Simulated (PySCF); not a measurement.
Consider 3,3-dimethylcyclopropene, `CC1(C)C=C1` (C5H8). Optimised structure (Å), atoms numbered from 1:
```
C    -0.2369    1.4348    0.0963
C    -0.0901   -0.0719   -0.0159
C     1.3526   -0.5373    0.0624
C    -1.1932   -0.9696    0.4744
C    -1.0882   -0.8628   -0.8166
H     0.1697    1.8029    1.0535
H    -1.2920    1.7386    0.0343
H     0.3149    1.9480   -0.7095
H     1.4236   -1.6318   -0.0170
H     1.9564   -0.0956   -0.7484
H     1.8168   -0.2324    1.0156
H    -1.6969   -1.3891    1.3424
H    -1.4400   -1.1294   -1.8107
```

Computed at ωB97X-D3(BJ)/ma-def2-TZVP // PBE0-D3(BJ)/def2-SVP with PySCF (density fitting, grid level 2). Thermal corrections: PBE0-D3(BJ)/def2-SVP frequencies, unscaled, ideal gas at 298.15 K and 1 bar, quasi-RRHO entropy.

(1) What are the vertical and the adiabatic ionisation energy for forming the radical cation?

(2) What oxidation potential follows in DMSO (IEF-PCM), given that Fc+/Fc comes at 4.53 V absolute with this functional and basis?

(3) How far is −ε(HOMO) from the vertical value by ΔSCF?

Answers

(1) 9.41 eV vertical and 8.85 eV adiabatic, the latter with zero-point energy.

(2) In the gas phase ΔG of oxidation is 8.810 eV, and solvation is -7.3 kJ/mol for the parent and -239.2 kJ/mol for the product, so the absolute potential is 6.41 V, or 1.87 V against Fc+/Fc. Fc+/Fc in DMSO, 4.53 V, is ωB97X-D3(BJ)/ma-def2-TZVP on PBE0-D3(BJ)/def2-SVP structures with GFN2-xTB thermal terms. Benchmark calculations put it near 5.0 V in acetonitrile and DMSO, so it is about 0.5 V low, and the value against it can read up to that much too high. The solvent is electrostatics only, on gas-phase structures; the absolute scale refers to an electron at rest in vacuum.

(3) −ε(HOMO) = 9.57 eV, which is 0.15 eV above the ΔSCF value.

Differences come from unrounded values, so a last digit can differ from that of the printed terms.

Time and hardware: the PySCF run behind this (13 atoms in its input) needed 12 min (wall time) on one thread of Arm Neoverse V1, with a peak memory of 0.81 GiB. The host was shared with other jobs, which can slow a run.
